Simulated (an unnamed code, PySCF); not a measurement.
Stretching the C1–N2 bond in CH5N (SMILES CN) (multiplicity 1 held, fragments rigid). Energies count from the point at 1.462 Å.
Geometry at that point (charge 0, multiplicity 1):
```xyz
7

C     -0.7001     0.0675     0.0714
N      0.7368    -0.0489    -0.1749
H     -1.2330    -0.6314    -0.5754
H     -1.0303     1.0721    -0.1979
H     -1.0141    -0.1246     1.1067
H      1.0662    -0.9784     0.0564
H      1.2540     0.5997     0.4061
```

| level | energy at R = 4.680 Å (kJ/mol) | cost |
|---|---|---|
| R-HF/3-21G | 936.7 | - |
| R-HF/6-31G* | 909.0 | - |
| U-HF/6-31G* | 280.3 | - |
| R-HF/cc-pVTZ | 870.2 | - |
| U-HF/cc-pVTZ | 272.9 | - |
| R-PBE/cc-pVTZ | 554.4 | ×1 |
| U-PBE/cc-pVTZ | 427.2 | - |
| R-r2SCAN/cc-pVTZ | 592.9 | ×2 |
| U-r2SCAN/cc-pVTZ | 393.3 | - |
| R-B3LYP/cc-pVTZ | 609.6 | ×0.8 |
| U-B3LYP/cc-pVTZ | 402.9 | - |
| R-wB97X-V/cc-pVTZ | 771.3 | ×2 |
| U-wB97X-V/cc-pVTZ | 429.0 | - |
| R-MP2/6-31G* | 341.2 | - |
| R-MP2/cc-pVTZ | 393.0 | - |
| U-MP2/cc-pVTZ | 435.9 | - |
| R-SCS-MP2/cc-pVTZ | 315.4 | - |
| U-SCS-MP2/cc-pVTZ | 426.0 | - |
| U-CCSD/cc-pVTZ | 400.3 | - |
| R-CCSD(T)/cc-pVTZ | 341.5 | ×9 |
| U-CCSD(T)/cc-pVTZ | 411.8 | - |
| CASSCF(2,2)/cc-pVTZ | 341.3 | - |
| SC-NEVPT2 on CASSCF(2,2)/cc-pVTZ | 420.4 | - |
| FIC-NEVPT4(SD) on CASSCF(2,2)/cc-pVTZ | 404.9 | - |
| FIC-MRCISD on CASSCF(2,2)/cc-pVTZ | 400.4 | - |
| FIC-MRCISD+Q on CASSCF(2,2)/cc-pVTZ | 405.8 | - |

The rows run from 272.9 (U-HF/cc-pVTZ) to 936.7 kJ/mol (R-HF/3-21G). In cc-pVTZ the value moves R-HF 870.2, R-MP2 393.0, R-CCSD(T) 341.5, a shift of -528.7 from R-HF to R-CCSD(T). This far out, coupled cluster on a closed-shell reference breaks down, as does R-MP2: the R-CCSD(T) value, well below U-CCSD(T) (411.8) and FIC-MRCISD+Q (405.8), is a failure of the method and not the bond's true energy. The 4 U-functionals in cc-pVTZ without D3 or D4 span 35.7, from U-r2SCAN to U-wB97X-V.

R- and RO- levels are restricted; in cc, def2 and unpolarised 6-31G sets they are followed outwards from rest. Unrestricted levels (U-) break spin symmetry where that is lower. Active spaces are followed from a long bond inwards. Curves can end on different states.

Frozen-core correlation. Rows in 3-21G, 6-31G* carry no dispersion term and start afresh at each structure (6-31G* with six Cartesian d functions). MP2/6-31G* freezes PySCF's default core.

Doubts at one or more of the structures used: a restricted determinant that unrestricted orbitals would lower (R-HF/3-21G, R-HF/6-31G*, R-HF/cc-pVTZ, R-PBE/cc-pVTZ, R-r2SCAN/cc-pVTZ, R-B3LYP/cc-pVTZ, R-wB97X-V/cc-pVTZ, R-MP2/6-31G*, R-MP2/cc-pVTZ, R-SCS-MP2/cc-pVTZ, R-CCSD(T)/cc-pVTZ); a spin-contaminated determinant (U-HF/6-31G*, U-HF/cc-pVTZ, U-PBE/cc-pVTZ, U-r2SCAN/cc-pVTZ, U-B3LYP/cc-pVTZ, U-wB97X-V/cc-pVTZ, U-MP2/cc-pVTZ, U-SCS-MP2/cc-pVTZ, U-CCSD/cc-pVTZ, U-CCSD(T)/cc-pVTZ); other coupled-cluster roots lie near (R-CCSD(T)/cc-pVTZ).

Run with the unnamed code with Gaussian orbitals; PySCF for 3-21G rows, 6-31G* rows.

Costs are rough ratios of core time to R-PBE/cc-pVTZ (about 1.9 s over the structures, on one shared machine); a dash marks a level with no comparable run of its own.
